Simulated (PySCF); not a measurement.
B3LYP has the VWN-RPA correlation part, as in Gaussian. Excitations are Tamm–Dancoff values on a coarser integration grid. The basis has no diffuse functions, so Rydberg states are missing or too high.

Cartesian coordinates (Å):
SMILES: C(=O)(C)O
```xyz
8

C     -0.9550     0.1031    -0.1083
C      0.4554    -0.2876     0.2255
O      0.7891    -1.2171     0.9116
O      1.3532     0.5496    -0.3499
H     -1.1463     1.1222     0.2300
H     -1.6456    -0.5851     0.3695
H     -1.0967     0.0867    -1.1897
H      2.2347     0.2370    -0.0923
```
Charge 0, spin multiplicity 1.

Predict the adiabatic ionisation energy (no zero-point term), S1 oscillator strength, HOMO–LUMO gap, S1 excitation (TDA), dipole moment, T1 excitation (TDA), brightest of the four lowest singlets (TDA) and S1–T1 gap (TDA) from B3LYP-D3(BJ)/def2-TZVP (PySCF).


| Property | Result |
|---|---|
| adiabatic ionisation energy (no zero-point term) | 10.46 eV |
| S1 oscillator strength | 0.001 |
| HOMO–LUMO gap | 7.79 eV |
| S1 excitation (TDA) | 5.89 eV |
| dipole moment | 0.358 e·Å |
| T1 excitation (TDA) | 5.35 eV |
| brightest of the four lowest singlets (TDA) | 7.49 eV |
| S1–T1 gap (TDA) | 0.55 eV |
